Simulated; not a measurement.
Ideal-gas functions of C$_{3}$H$_{4}$O, SMILES `CC1=CO1` at 400 K and 1 bar, from a frequency run at PBE0-D4/def2-TZVP.

Molar mass 56.06 g/mol, point group C1 (symmetry number 1), electronic degeneracy 1, moments of inertia 28.084, 64.982, 88.47 u Å². Harmonic wavenumbers (cm⁻¹, unscaled): 71, 292, 388, 399, 633, 817, 883, 1009, 1049, 1378, 1395, 1458, 1481, 1713, 3062, 3133, 3172, 3192.

Use S(trans) = R[1.5 ln M + 2.5 ln T − 1.1517]; rotational temperatures θ = 24.2544 K / I; S(rot) = R[ln(√π/σ · √(T³/θAθBθC)) + 1.5]; for each mode x = 1.438777 ν̃/T, S = R[x/(eˣ − 1) − ln(1 − e⁻ˣ)] and H = RT x/(eˣ − 1); 1 cm⁻¹ = 0.0119627 kJ/mol; R = 8.31446 J/(mol·K).

Question: By hand: the entropy, in J/(mol·K).

Answer: Translation 165.2. Rotation: θ = 0.8636, 0.3732, 0.2742 K, giving 102.0. Vibration, mode by mode: 19.69, 8.28, 6.19, 5.99, 3.06, 1.82, 1.51, 1.05, 0.93, 0.35, 0.33, 0.28, 0.26, 0.13, 0.00, 0.00, 0.00, 0.00, in all 49.9. Electronic 0.0. Sum 317.1 J/(mol·K).

Question: By hand: H − E and G − E in kJ/mol, counted from the electronic energy.

Answer: Zero-point energy ½ × 25525 × 0.0119627 = 152.7; thermal vibration 10.8; translation, rotation and pV give 4 RT = 13.3. H − E = 176.8 kJ/mol, and G − E = 176.8 − 400 × 317.1/1000 = 50.0 kJ/mol.

Vibration gives 16 % of the entropy, 19.7 J/(mol·K) of it from the mode under 150 cm⁻¹: soft modes count most, and the harmonic formula is weakest for them. The sum counts one conformer and one mirror image; others add a mixing term.

Wall-clock times of runs on this molecule (8 atoms): PBE0-D4/def2-TZVP relaxation, 36 s; PBE0-D4/def2-TZVP vibrational analysis, 76 s. They ran on 2 threads of Arm Neoverse V1. The hosts were shared, so the times are rough. The program was a development build.
